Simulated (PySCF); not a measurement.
# SiO (SMILES O=[Si]): B2PLYP/def2-TZVPPD

What is the vertical singlet–triplet gap of SiO at B2PLYP/def2-TZVPPD? Input form: a Python script.

Program for the calculation: PySCF 2.14.0.

5 further runs of the same task are left out: 5 set aside as unsound or not needed.

### Step 1. The system as given

The species is SiO (2 atoms), meant as a singlet with charge 0. As SMILES, `O=[Si]`. The shape is that of a PBE0-D4/def2-TZVP optimisation.

Bond lengths: O1–Si2 1.509 Å.

### Step 2. A single-point energy at B2PLYP/def2-TZVPPD

calc.py reads:

```python
from pyscf import gto, dft, mp

mol = gto.M(
    atom='''
O   -0.640700   0.231500  -0.324000
Si   0.640700  -0.231500   0.324000
''',
    max_memory=1860,
    spin=0,
    basis='def2-tzvppd',
    verbose=4,
)

myscf = dft.RKS(mol)
myscf.xc = '0.53*HF + 0.47*B88, 0.73*LYP'
myscf.grids.level = 5
myscf.conv_tol = 1e-10
myscf.kernel()
if not myscf.converged:
    myscf = myscf.newton().run(myscf.mo_coeff, myscf.mo_occ)

pt = mp.MP2(myscf, frozen=6).run()
e_tot = myscf.e_tot + 0.27 * pt.e_corr
print('PT2 part  %.8f' % (0.27 * pt.e_corr))
print(f'total energy: {e_tot:.8f} hartree')
```

Command:

```sh
OMP_NUM_THREADS=1 python calc.py
```

Log:

```text
PySCF version 2.14.0

[INPUT] num. atoms = 2
[INPUT] num. electrons = 22
[INPUT] charge = 0
[INPUT] spin (= nelec alpha-beta = 2S) = 0
[INPUT] symmetry False subgroup None
[INPUT] Mole.unit = angstrom
[INPUT] Symbol           X                Y                Z      unit          X                Y                Z       unit  Magmom
[INPUT]  1 O     -0.640700000000   0.231500000000  -0.324000000000 AA   -1.210747528009   0.437471597837  -0.612271264359 Bohr   0.0
[INPUT]  2 Si     0.640700000000  -0.231500000000   0.324000000000 AA    1.210747528009  -0.437471597837   0.612271264359 Bohr   0.0

nuclear repulsion = 39.2833323697854
number of shells = 30
number of NR pGTOs = 124
number of NR cGTOs = 88
basis = def2-tzvppd
ecp = {}

[... 55 lines left out ...]
converged SCF energy = -364.494921833472
[... 1 line left out ...]
******** <class 'pyscf.mp.mp2.RMP2'> ********
nocc = 5, nmo = 82
frozen orbitals 6
E(RMP2) = -364.91965873744  E_corr = -0.424736903968364
E(SCS-RMP2) = -364.910156205598  E_corr = -0.415234372126614
E_corr(same-spin) = -0.108980668425488
E_corr(oppo-spin) = -0.315756235542876
PT2 part  -0.11467896
total energy: -364.60960080 hartree
```

Run time: 6 s. Hardware: 1 thread of Arm Neoverse V1, shared host; peak memory 0.4 GiB.

### Step 3. The triplet at the same level

start.xyz reads:

```xyz
2
OSi
O     -0.640700     0.231500    -0.324000
Si     0.640700    -0.231500     0.324000
```

calc.py reads:

```python
from pyscf import gto, dft, mp

molecule = gto.M(
    atom='start.xyz',
    basis='def2-tzvppd',
    max_memory=1860,
    verbose=3,
    spin=2,
)

calc0 = dft.UKS(molecule)
calc0.xc = '0.53*HF + 0.47*B88, 0.73*LYP'
calc0.conv_tol = 1e-10
calc0.grids.level = 5
calc0.kernel()
if not calc0.converged:
    calc0 = calc0.newton().run(calc0.mo_coeff, calc0.mo_occ)

pt = mp.MP2(calc0, frozen=6).run()
etot = calc0.e_tot + 0.27 * pt.e_corr
print('PT2 part  %.8f' % (0.27 * pt.e_corr))
print('E(%s) = %.9f' % ('B2PLYP', etot))
```

Command:

```sh
OMP_NUM_THREADS=1 python calc.py
```

Log:

```text
WARN: HOMO -0.0615825251485003 >= LUMO -0.327615429990217

WARN: HOMO -0.135931738616982 >= LUMO -0.144499000892267

converged SCF energy = -364.34973844359  <S^2> = 2.0163743  2S+1 = 3.0108964
E(UMP2) = -364.741104784038  E_corr = -0.391366340448988
E(SCS-UMP2) = -364.726139024763  E_corr = -0.376400581173799
PT2 part  -0.10566891
E(B2PLYP) = -364.455407356
```

Wall time 14 s (1 thread of Arm Neoverse V1, shared host); peak memory 0.41 GiB.

### Step 4. What came out

Level: B2PLYP/def2-TZVPPD, 6 core orbitals frozen.

| quantity | value |
| --- | --- |
| singlet: total energy | -364.60960 Eh |
| singlet: dipole moment (SCF part) | 3.45 D |
| singlet: HOMO energy (SCF part's orbitals) | -10.02 eV |
| singlet: LUMO energy (SCF part's orbitals) | -0.90 eV |
| singlet: HOMO–LUMO gap (SCF part's orbitals) | 9.12 eV |
| triplet: total energy | -364.45541 Eh |
| triplet: dipole moment (SCF part) | 2.71 D |
| triplet: HOMO energy (SCF part's orbitals) (highest over α and β) | -5.90 eV |
| triplet: LUMO energy (SCF part's orbitals) (lowest over α and β) | -4.66 eV |
| triplet: ⟨S²⟩ | 2.016 |
| vertical energy of the triplet above the singlet | 4.196 eV |

What this shows: At this shape the triplet lies 4.20 eV (405 kJ/mol) above the singlet.
